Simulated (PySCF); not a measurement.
# From one method to the next for MgF2

What do other methods print for MgF2?

The runs use PySCF 2.14.0; each script names its method and basis.

### 1 The starting structure

MgF2: 3 atoms, charge 0, spin multiplicity 1.

Bond lengths: Mg1–F2 1.711 Å, Mg1–F3 1.711 Å. Angles: F2–Mg1–F3 180.0°.

As a file:

```
atom   x (Å)   y (Å)    z (Å)
 Mg1  0.0000  0.0000   0.0000
  F2  0.0000  0.0000   1.7112
  F3  0.0000  0.0000  -1.7112
```

### 2 Base script

Input file input.py:

```python
from pyscf import gto, dft
from pyscf.geomopt.geometric_solver import optimize

mol = gto.M(
    atom='Mg 0 0 0; F 0 0 1.7112; F 0 0 -1.7112',
    basis='crenbl',
    ecp={'Mg': 'crenbl', 'F': 'crenbl'},
    charge=0,
    spin=0,
    verbose=3,
)
mf = dft.RKS(mol, xc='b3lyp5')
mf.kernel()
g = mf.nuc_grad_method()
g.grid_response = True
mol_eq = optimize(g.as_scanner(), maxsteps=30)
print('optimised geometry (angstrom)')
print(mol_eq.tostring('raw'))
print('orbital energies (hartree):', mf.mo_energy[..., max(0, mol.nelec[1]-3):mol.nelec[0]+3].round(4))
```

Run with:

```sh
OMP_NUM_THREADS=1 python input.py
```

Output:

```text
converged SCF energy = -111.605008405645
input.py

Current date and time:

#|     Arguments passed to driver run_optimizer():      |#
logIni                    <dir>
maxiter                   30
----------------------------------------------------------
Custom engine selected.
Bonds will be generated from interatomic distances less than 1.20 times sum of covalent radii
9 internal coordinates being used (instead of 9 Cartesians)
Internal coordinate system (atoms numbered from 1):
Distance 1-2
Distance 1-3
LinearAngleX 2-1-3
LinearAngleY 2-1-3
Translation-X 1-3
Translation-Y 1-3
Translation-Z 1-3
Rotation-A 1-3
Rotation-B 1-3
Rotation-C 1-3
> ===== Optimization Info: ====
> Job type: Energy minimization
> Maximum number of optimization cycles: 30
> Initial / maximum trust radius (Angstrom): 0.100 / 0.300
> Convergence Criteria:
> Will converge when all 5 criteria are reached:
>  |Delta-E| < 1.00e-06
>  RMS-Grad  < 3.00e-04
>  Max-Grad  < 4.50e-04
>  RMS-Disp  < 1.20e-03
>  Max-Disp  < 1.80e-03
> === End Optimization Info ===

Geometry optimization cycle 1
Cartesian coordinates (Angstrom)
 Atom        New coordinates             dX        dY        dZ
  Mg   0.000000   0.000000   0.000000    0.000000  0.000000  0.000000
   F   0.000000   0.000000   1.711200    0.000000  0.000000  0.000000
   F   0.000000   0.000000  -1.711200    0.000000  0.000000  0.000000

WARN: Mole.unit (angstrom) is changed to Bohr

converged SCF energy = -111.605008405579
--------------- RKS_Scanner gradients ---------------
         x                y                z
0 Mg    -0.0000000000    -0.0000000000     0.0000000000
1 F     0.0000000000     0.0000000000    -0.0296230465
2 F     0.0000000000     0.0000000000     0.0296230465
----------------------------------------------
cycle 1: E = -111.605008406  dE = -111.605  norm(grad) = 0.0418933
Step    0 : Gradient = 2.419e-02/2.962e-02 (rms/max) Energy = -111.6050084056
Hessian Eigenvalues: 5.00000e-02 5.00000e-02 5.00000e-02 ... 2.50000e-01 3.45754e-01 3.45754e-01

Geometry optimization cycle 2
Cartesian coordinates (Angstrom)
 Atom        New coordinates             dX        dY        dZ
  Mg   0.000000   0.000000  -0.000000    0.000000  0.000000 -0.000000
   F   0.000000  -0.000000   1.756538    0.000000 -0.000000  0.045338
   F  -0.000000   0.000000  -1.756538   -0.000000  0.000000 -0.045338
converged SCF energy = -111.608104690464
--------------- RKS_Scanner gradients ---------------
         x                y                z
0 Mg    -0.0000000000     0.0000000000     0.0000000000
1 F     0.0000000000     0.0000000000    -0.0073303689
2 F    -0.0000000000    -0.0000000000     0.0073303689
----------------------------------------------
cycle 2: E = -111.60810469  dE = -0.00309628  norm(grad) = 0.0103667
Step    1 : Displace = 3.702e-02/4.534e-02 (rms/max) Trust = 1.000e-01 (=) Grad = 5.985e-03/7.330e-03 (rms/max) E (change) = -111.6081046905 (-3.096e-03) Quality = 1.220
Hessian Eigenvalues: 5.00000e-02 5.00000e-02 5.00000e-02 ... 2.50000e-01 2.60195e-01 3.45754e-01

Geometry optimization cycle 3
Cartesian coordinates (Angstrom)
 Atom        New coordinates             dX        dY        dZ
  Mg   0.000000  -0.000000  -0.000000    0.000000 -0.000000 -0.000000
   F  -0.000000  -0.000000   1.771446   -0.000000 -0.000000  0.014908
   F   0.000000   0.000000  -1.771446    0.000000  0.000000 -0.014908
converged SCF energy = -111.608337866244
--------------- RKS_Scanner gradients ---------------
         x                y                z
0 Mg    -0.0000000000    -0.0000000000     0.0000000000
1 F    -0.0000000000    -0.0000000000    -0.0010188535
2 F     0.0000000000     0.0000000000     0.0010188535
----------------------------------------------
cycle 3: E = -111.608337866  dE = -0.000233176  norm(grad) = 0.00144088
Step    2 : Displace = 1.217e-02/1.491e-02 (rms/max) Trust = 1.414e-01 (+) Grad = 8.319e-04/1.019e-03 (rms/max) E (change) = -111.6083378662 (-2.332e-04) Quality = 1.129
Hessian Eigenvalues: 5.00000e-02 5.00000e-02 5.00000e-02 ... 2.50000e-01 2.50000e-01 3.45754e-01

Geometry optimization cycle 4
Cartesian coordinates (Angstrom)
 Atom        New coordinates             dX        dY        dZ
  Mg   0.000000  -0.000000  -0.000000    0.000000  0.000000 -0.000000
   F  -0.000000  -0.000000   1.773853    0.000000  0.000000  0.002407
   F   0.000000   0.000000  -1.773853   -0.000000 -0.000000 -0.002407
converged SCF energy = -111.608342711975
--------------- RKS_Scanner gradients ---------------
         x                y                z
0 Mg     0.0000000000    -0.0000000000     0.0000000000
1 F    -0.0000000000    -0.0000000000    -0.0000438284
2 F     0.0000000000     0.0000000000     0.0000438284
----------------------------------------------
cycle 4: E = -111.608342712  dE = -4.84573e-06  norm(grad) = 6.19827e-05
Step    3 : Displace = 1.965e-03/2.407e-03 (rms/max) Trust = 2.000e-01 (+) Grad = 3.579e-05/4.383e-05 (rms/max) E (change) = -111.6083427120 (-4.846e-06) Quality = 1.046
Hessian Eigenvalues: 5.00000e-02 5.00000e-02 5.00000e-02 ... 2.50000e-01 2.50000e-01 3.45754e-01

Geometry optimization cycle 5
Cartesian coordinates (Angstrom)
 Atom        New coordinates             dX        dY        dZ
  Mg   0.000000   0.000000   0.000000   -0.000000  0.000000  0.000000
   F  -0.000000  -0.000000   1.773961    0.000000  0.000000  0.000108
   F   0.000000   0.000000  -1.773961   -0.000000 -0.000000 -0.000108
converged SCF energy = -111.608342721821
--------------- RKS_Scanner gradients ---------------
         x                y                z
0 Mg    -0.0000000000    -0.0000000000    -0.0000000000
1 F     0.0000000000     0.0000000000    -0.0000003690
2 F     0.0000000000    -0.0000000000     0.0000003690
----------------------------------------------
cycle 5: E = -111.608342722  dE = -9.84545e-09  norm(grad) = 5.21878e-07
Step    4 : Displace = 8.833e-05/1.082e-04 (rms/max) Trust = 2.828e-01 (+) Grad = 3.013e-07/3.690e-07 (rms/max) E (change) = -111.6083427218 (-9.845e-09) Quality = 1.099
Hessian Eigenvalues: 5.00000e-02 5.00000e-02 5.00000e-02 ... 2.50000e-01 2.50000e-01 3.45754e-01
Converged! =D

    #| If this code has benefited your research, please support us by citing: |#
    #| Wang, L.-P.; Song, C.C. (2016) "Geometry optimization made simple with |#
    #| translation and rotation coordinates", J. Chem, Phys. 144, 214108.     |#
    #|                                     |#
optimised geometry (angstrom)
Mg          0.00000000        0.00000000        0.00000000
F          -0.00000000       -0.00000000        1.77396127
F           0.00000000        0.00000000       -1.77396127
orbital energies (hartree): [-0.3288 -0.3273 -0.3273 -0.0711  0.0662  0.45  ]
```

Run time: 13 s. Hardware: 1 thread of Arm Neoverse N1, shared host; peak memory 0.29 GiB.

Base result: at the starting geometry E(SCF) = -111.605008 Eh; the optimisation lowers the energy by 0.091 eV.

Relaxation path:

```
step  energy from step 1 (hartree)
   1                      0.000000
   2                     -0.003096
   3                     -0.003329
   4                     -0.003334
   5                     -0.003334
```

Distances of close pairs at the start and the end, largest changes first:

```
  bond  before (Å)  after (Å)  change (Å)
Mg1–F2       1.711      1.774      +0.063
Mg1–F3       1.711      1.774      +0.063
```

### 3 MP2 (RHF)

Variant 1 changes step after the SCF: optimize → mp2; SCF type: RKS → RHF; functional: b3lyp5 → none (Hartree–Fock).

Input file input.py:

```python
from pyscf import gto, scf, mp

mol = gto.M(
    atom='Mg 0 0 0; F 0 0 1.7112; F 0 0 -1.7112',
    basis='crenbl',
    ecp={'Mg': 'crenbl', 'F': 'crenbl'},
    charge=0,
    spin=0,
    verbose=3,
)
mf = scf.RHF(mol)
mf.kernel()
mp.MP2(mf).kernel()
mf.dip_moment()
print('orbital energies (hartree):', mf.mo_energy[..., max(0, mol.nelec[1]-3):mol.nelec[0]+3].round(4))
```

Run with:

```sh
OMP_NUM_THREADS=1 python input.py
```

Output:

```text
converged SCF energy = -110.635898829783
E(RMP2) = -111.036380026979  E_corr = -0.400481197196279
E(SCS-RMP2) = -111.026501080213  E_corr = -0.39060225043088
Dipole moment(X, Y, Z, Debye):  0.00000,  0.00000, -0.00000
orbital energies (hartree): [-0.5528 -0.5516 -0.5516  0.0085  0.1226  0.5965]
```

It took 1.3 s on 1 thread of Arm Neoverse N1, shared host.

Outcome: E(SCF) = -110.635899 Eh, E(MP2) − E(SCF) = -0.40048 Eh, μ = 0.00 D (of the SCF density).

### 4 EOM-IP (RHF)

Variant 2 changes step after the SCF: optimize → eomip; SCF type: RKS → RHF; functional: b3lyp5 → none (Hartree–Fock); number of roots: none → 5.

Input file input.py:

```python
from pyscf import gto, scf, cc

mol = gto.M(
    atom='Mg 0 0 0; F 0 0 1.7112; F 0 0 -1.7112',
    basis='crenbl',
    ecp={'Mg': 'crenbl', 'F': 'crenbl'},
    charge=0,
    spin=0,
    verbose=3,
)
mf = scf.RHF(mol)
mf.kernel()
mycc = cc.CCSD(mf)
mycc.kernel()
e = mycc.ipccsd(nroots=5)[0]
print('roots (eV) =', (e*27.211386).round(3))
mf.dip_moment()
print('orbital energies (hartree):', mf.mo_energy[..., max(0, mol.nelec[1]-3):mol.nelec[0]+3].round(4))
```

Run with:

```sh
OMP_NUM_THREADS=1 python input.py
```

Output:

```text
converged SCF energy = -110.635898829783
E(CCSD) = -111.0380313103388  E_corr = -0.4021324805562463
roots (eV) = [13.031 13.031 13.073 13.073 13.287]
Dipole moment(X, Y, Z, Debye):  0.00000,  0.00000, -0.00000
orbital energies (hartree): [-0.5528 -0.5516 -0.5516  0.0085  0.1226  0.5965]
```

It took 5.9 s on 1 thread of Arm Neoverse N1, shared host.

This run: E(SCF) = -110.635899 Eh, E(CCSD) − E(SCF) = -0.40213 Eh, μ = 0.00 D, ionisation roots 13.031, 13.031, 13.073, 13.073, 13.287 eV.

### 5 0.5*hf+0.5*b88,lyp

Variant 3 changes functional: b3lyp5 → 0.5*hf+0.5*b88,lyp.

input.py, as its differences from that of step 2:

```diff
@@ -11,3 +11,3 @@
 )
-mf = dft.RKS(mol, xc='b3lyp5')
+mf = dft.RKS(mol, xc='0.5*hf+0.5*b88,lyp')
 mf.kernel()
```

Run with:

```sh
OMP_NUM_THREADS=1 python input.py
```

Output:

```text
converged SCF energy = -111.529657829615
input.py

Current date and time:

#|     Arguments passed to driver run_optimizer():      |#
logIni                    <dir>
maxiter                   30
----------------------------------------------------------
Custom engine selected.
Bonds will be generated from interatomic distances less than 1.20 times sum of covalent radii
9 internal coordinates being used (instead of 9 Cartesians)
Internal coordinate system (atoms numbered from 1):
Distance 1-2
Distance 1-3
LinearAngleX 2-1-3
LinearAngleY 2-1-3
Translation-X 1-3
Translation-Y 1-3
Translation-Z 1-3
Rotation-A 1-3
Rotation-B 1-3
Rotation-C 1-3
> ===== Optimization Info: ====
> Job type: Energy minimization
> Maximum number of optimization cycles: 30
> Initial / maximum trust radius (Angstrom): 0.100 / 0.300
> Convergence Criteria:
> Will converge when all 5 criteria are reached:
>  |Delta-E| < 1.00e-06
>  RMS-Grad  < 3.00e-04
>  Max-Grad  < 4.50e-04
>  RMS-Disp  < 1.20e-03
>  Max-Disp  < 1.80e-03
> === End Optimization Info ===

Geometry optimization cycle 1
Cartesian coordinates (Angstrom)
 Atom        New coordinates             dX        dY        dZ
  Mg   0.000000   0.000000   0.000000    0.000000  0.000000  0.000000
   F   0.000000   0.000000   1.711200    0.000000  0.000000  0.000000
   F   0.000000   0.000000  -1.711200    0.000000  0.000000  0.000000

WARN: Mole.unit (angstrom) is changed to Bohr

converged SCF energy = -111.529657829615
--------------- RKS_Scanner gradients ---------------
         x                y                z
0 Mg    -0.0000000000    -0.0000000000     0.0000000000
1 F     0.0000000000     0.0000000000    -0.0221899696
2 F     0.0000000000     0.0000000000     0.0221899696
----------------------------------------------
cycle 1: E = -111.52965783  dE = -111.53  norm(grad) = 0.0313814
Step    0 : Gradient = 1.812e-02/2.219e-02 (rms/max) Energy = -111.5296578296
Hessian Eigenvalues: 5.00000e-02 5.00000e-02 5.00000e-02 ... 2.50000e-01 3.45754e-01 3.45754e-01

Geometry optimization cycle 2
Cartesian coordinates (Angstrom)
 Atom        New coordinates             dX        dY        dZ
  Mg   0.000000   0.000000  -0.000000    0.000000  0.000000 -0.000000
   F   0.000000   0.000000   1.745162    0.000000  0.000000  0.033962
   F  -0.000000  -0.000000  -1.745162   -0.000000 -0.000000 -0.033962
converged SCF energy = -111.531373504066
--------------- RKS_Scanner gradients ---------------
         x                y                z
0 Mg     0.0000000000    -0.0000000000    -0.0000000000
1 F    -0.0000000000     0.0000000000    -0.0050074275
2 F    -0.0000000000     0.0000000000     0.0050074275
----------------------------------------------
cycle 2: E = -111.531373504  dE = -0.00171567  norm(grad) = 0.00708157
Step    1 : Displace = 2.773e-02/3.396e-02 (rms/max) Trust = 1.000e-01 (=) Grad = 4.089e-03/5.007e-03 (rms/max) E (change) = -111.5313735041 (-1.716e-03) Quality = 1.205
Hessian Eigenvalues: 5.00000e-02 5.00000e-02 5.00000e-02 ... 2.50000e-01 2.67730e-01 3.45754e-01

Geometry optimization cycle 3
Cartesian coordinates (Angstrom)
 Atom        New coordinates             dX        dY        dZ
  Mg  -0.000000   0.000000  -0.000000   -0.000000  0.000000  0.000000
   F  -0.000000   0.000000   1.755059   -0.000000  0.000000  0.009897
   F   0.000000  -0.000000  -1.755059    0.000000 -0.000000 -0.009897
converged SCF energy = -111.531476114704
--------------- RKS_Scanner gradients ---------------
         x                y                z
0 Mg    -0.0000000000     0.0000000000    -0.0000000000
1 F     0.0000000000     0.0000000000    -0.0005107444
2 F     0.0000000000    -0.0000000000     0.0005107444
----------------------------------------------
cycle 3: E = -111.531476115  dE = -0.000102611  norm(grad) = 0.000722302
Step    2 : Displace = 8.081e-03/9.897e-03 (rms/max) Trust = 1.414e-01 (+) Grad = 4.170e-04/5.107e-04 (rms/max) E (change) = -111.5314761147 (-1.026e-04) Quality = 1.096
Hessian Eigenvalues: 5.00000e-02 5.00000e-02 5.00000e-02 ... 2.50000e-01 2.50000e-01 3.45754e-01

Geometry optimization cycle 4
Cartesian coordinates (Angstrom)
 Atom        New coordinates             dX        dY        dZ
  Mg   0.000000  -0.000000   0.000000    0.000000 -0.000000  0.000000
   F  -0.000000  -0.000000   1.756183    0.000000 -0.000000  0.001124
   F   0.000000   0.000000  -1.756183   -0.000000  0.000000 -0.001124
converged SCF energy = -111.531477235935
--------------- RKS_Scanner gradients ---------------
         x                y                z
0 Mg     0.0000000000     0.0000000000    -0.0000000000
1 F    -0.0000000000    -0.0000000000    -0.0000132047
2 F    -0.0000000000     0.0000000000     0.0000132047
----------------------------------------------
cycle 4: E = -111.531477236  dE = -1.12123e-06  norm(grad) = 1.86742e-05
Step    3 : Displace = 9.179e-04/1.124e-03 (rms/max) Trust = 2.000e-01 (+) Grad = 1.078e-05/1.320e-05 (rms/max) E (change) = -111.5314772359 (-1.121e-06) Quality = 1.033
Hessian Eigenvalues: 5.00000e-02 5.00000e-02 5.00000e-02 ... 2.50000e-01 2.50000e-01 3.45754e-01

Geometry optimization cycle 5
Cartesian coordinates (Angstrom)
 Atom        New coordinates             dX        dY        dZ
  Mg  -0.000000  -0.000000   0.000000   -0.000000 -0.000000 -0.000000
   F  -0.000000  -0.000000   1.756213   -0.000000  0.000000  0.000030
   F   0.000000   0.000000  -1.756213    0.000000 -0.000000 -0.000030
converged SCF energy = -111.531477236925
--------------- RKS_Scanner gradients ---------------
         x                y                z
0 Mg    -0.0000000000    -0.0000000000     0.0000000000
1 F     0.0000000000     0.0000000000    -0.0000008581
2 F     0.0000000000    -0.0000000000     0.0000008581
----------------------------------------------
cycle 5: E = -111.531477237  dE = -9.90582e-10  norm(grad) = 1.2135e-06
Step    4 : Displace = 2.436e-05/2.984e-05 (rms/max) Trust = 2.828e-01 (+) Grad = 7.006e-07/8.581e-07 (rms/max) E (change) = -111.5314772369 (-9.906e-10) Quality = 1.331
Hessian Eigenvalues: 5.00000e-02 5.00000e-02 5.00000e-02 ... 2.50000e-01 2.50000e-01 3.45754e-01
Converged! =D

    #| If this code has benefited your research, please support us by citing: |#
    #| Wang, L.-P.; Song, C.C. (2016) "Geometry optimization made simple with |#
    #| translation and rotation coordinates", J. Chem, Phys. 144, 214108.     |#
    #|                                     |#
optimised geometry (angstrom)
Mg         -0.00000000       -0.00000000        0.00000000
F          -0.00000000       -0.00000000        1.75621318
F           0.00000000        0.00000000       -1.75621318
orbital energies (hartree): [-0.4239 -0.4225 -0.4225 -0.0473  0.0801  0.4919]
```

Wall time 13 s (1 thread of Arm Neoverse N1, shared host).

Outcome: at the starting geometry E(SCF) = -111.529658 Eh; the optimisation lowers the energy by 0.050 eV.

Step by step:

```
step  energy from step 1 (hartree)
   1                      0.000000
   2                     -0.001716
   3                     -0.001818
   4                     -0.001819
   5                     -0.001819
```

Distances of close pairs at the start and the end, largest changes first:

```
  bond  before (Å)  after (Å)  change (Å)
Mg1–F2       1.711      1.756      +0.045
Mg1–F3       1.711      1.756      +0.045
```

### 6 EOM-EA (RHF)

Variant 4 changes step after the SCF: optimize → eomea; SCF type: RKS → RHF; functional: b3lyp5 → none (Hartree–Fock); number of roots: none → 6.

Input file input.py:

```python
from pyscf import gto, scf, cc

mol = gto.M(
    atom='Mg 0 0 0; F 0 0 1.7112; F 0 0 -1.7112',
    basis='crenbl',
    ecp={'Mg': 'crenbl', 'F': 'crenbl'},
    charge=0,
    spin=0,
    verbose=3,
)
mf = scf.RHF(mol)
mf.kernel()
mycc = cc.CCSD(mf)
mycc.kernel()
e = mycc.eaccsd(nroots=6)[0]
print('roots (eV) =', (e*27.211386).round(3))
mf.dip_moment()
print('orbital energies (hartree):', mf.mo_energy[..., max(0, mol.nelec[1]-3):mol.nelec[0]+3].round(4))
```

Run with:

```sh
OMP_NUM_THREADS=1 python input.py
```

Output:

```text
converged SCF energy = -110.635898829783
E(CCSD) = -111.0380313103388  E_corr = -0.4021324805562463
roots (eV) = [ 0.204  3.321 10.365 10.365 10.391 10.391]
Dipole moment(X, Y, Z, Debye):  0.00000,  0.00000, -0.00000
orbital energies (hartree): [-0.5528 -0.5516 -0.5516  0.0085  0.1226  0.5965]
```

Run time: 8.3 s. Hardware: 1 thread of Arm Neoverse N1, shared host.

Result: E(SCF) = -110.635899 Eh, E(CCSD) − E(SCF) = -0.40213 Eh, μ = 0.00 D, attachment roots 0.204, 3.321, 10.365, 10.365, 10.391 eV.

Positive EA roots mean that the added electron is unbound.

### 7 All runs together

```
               run  E(SCF) (hartree)  from base (eV)  SCF dipole (D)                                     after the SCF
              base       -111.605008               0             n/a                                         -0.091 eV
         MP2 (RHF)       -110.635899  not comparable            0.00                        MP2 correlation -10.898 eV
      EOM-IP (RHF)       -110.635899  not comparable            0.00  CCSD correlation -10.943 eV, first root 13.03 eV
0.5*hf+0.5*b88,lyp       -111.529658  not comparable             n/a                                         -0.050 eV
      EOM-EA (RHF)       -110.635899  not comparable            0.00   CCSD correlation -10.943 eV, first root 0.20 eV
```

SCF columns refer to the geometry typed in the script.

Wall time on 1 thread of Arm Neoverse N1, shared host, start-up included: base 13 s; MP2 (RHF) 1.3 s; EOM-IP (RHF) 5.9 s; 0.5*hf+0.5*b88,lyp 13 s; EOM-EA (RHF) 8.3 s.

What this shows: A lower total energy from another functional means nothing by itself.
